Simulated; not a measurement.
Molecule: C2H2F2, charge 0, multiplicity 1. SMILES: F/C=C/F
Geometry: optimised at B3LYP-D3(BJ)/def2-TZVP.

Wanted: enthalpy of formation at 298 K, in kcal/mol. Conventions: 6-31G* and kin with 6d, 5d where marked; no spin-orbit coupling; UHF or UKS for open shells; non-relativistic; no dispersion term unless named; frozen cores in correlated levels. CBS(X,Y): correlation extrapolated as X^-3; Hartree-Fock from the larger set. The bracket is a focal-point correction in the basis named. Ab initio and DFT rows: single points at B3LYP-D3(BJ) geometries, with unscaled harmonic terms from B3LYP/6-31G* at its own minima, enthalpies of formation by atomisation with measured atoms.

| species | coefficient | E at MP2/6-31G*, Eh | E at wB97X-V/def2-TZVPD, Eh | H(298 K) - E, kcal/mol |
|---|---|---|---|---|
| F/C=C/F | +1 | -276.31010 | -277.08145 | 26.24 |
| C atom | -2 | -37.73297 | -37.84665 | - |
| F atom | -2 | -99.48727 | -99.73522 | - |
| H atom | -2 | -0.49823 | -0.50049 | - |

The atoms take no thermal term, since their enthalpies of formation at 0 K are used: the result is the sum of coefficient times E, plus the molecule's thermal term, plus number times (enthalpy of formation minus H(298) - H(0)) over the atoms. Measured values of the atoms (G2/97 table in ASE), kcal/mol:

| atom | number | enthalpy of formation of the gas at 0 K | H(298) - H(0) of the element's standard state |
|---|---|---|---|
| C | 2 | 169.98 | 0.25 |
| F | 2 | 18.47 | 1.05 |
| H | 2 | 51.63 | 1.01 |

Coupled cluster is a level with limits of its own, used here on species with T1 under 0.025 (0.045 for open shells) and stable references: RI-MP2/CBS(aug-cc-pVTZ,aug-cc-pVQZ)+[CCSD(T)-MP2]/aug-cc-pVTZ. Value to compare with, RI-MP2/CBS(aug-cc-pVTZ,aug-cc-pVQZ)+[CCSD(T)-MP2]/aug-cc-pVTZ: -73.2 kcal/mol. 1 Eh = 627.5095 kcal/mol.

**Question.** Work the quantity out at each level, and compare with RI-MP2/CBS(aug-cc-pVTZ,aug-cc-pVQZ)+[CCSD(T)-MP2]/aug-cc-pVTZ.

**Answer.** 
- MP2/6-31G*: the sum of coefficient times E is -0.87316 Eh, or -547.92 kcal/mol; the thermal terms add 26.24; the atoms' measured terms add 475.54. Result: -46.1 kcal/mol. Its difference against RI-MP2/CBS(aug-cc-pVTZ,aug-cc-pVQZ)+[CCSD(T)-MP2]/aug-cc-pVTZ is 27.1 kcal/mol.
- wB97X-V/def2-TZVPD: the sum of coefficient times E is -0.91673 Eh, or -575.26 kcal/mol; the thermal terms add 26.24; the atoms' measured terms add 475.54. Result: -73.5 kcal/mol. Its difference against RI-MP2/CBS(aug-cc-pVTZ,aug-cc-pVQZ)+[CCSD(T)-MP2]/aug-cc-pVTZ is -0.3 kcal/mol.
